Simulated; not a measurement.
Frontier orbitals of `FC1(F)NCN1`.

The species carries charge 0 and has multiplicity 1. The geometry is a stationary point of PBE0-D4/def2-TZVP. Basis def2-TZVPP.

```tsv
functional	HOMO (eV)	LUMO (eV)	gap (eV)
PBE	-6.11	0.34	6.45
PBE0	-7.61	1.17	8.78
CAM-B3LYP	-9.11	1.89	11.00
ωB97M-V	-10.01	2.55	12.56
```

A quarter of exact exchange (PBE0) shifts PBE's HOMO by −1.50 eV and its LUMO by +0.82 eV; full exchange at long range (ωB97M-V) shifts them by −3.90 and +2.21 eV. The gap opens from 6.46 to 12.56 eV, since occupied levels lose self-interaction and empty ones feel all the electrons. A positive LUMO is unbound and depends on the basis.

Wall-clock time of a run on this molecule: PBE0-D4/def2-TZVP vibrational analysis, 78 s. It ran on 4 threads (processor not recorded). Development build of the program.
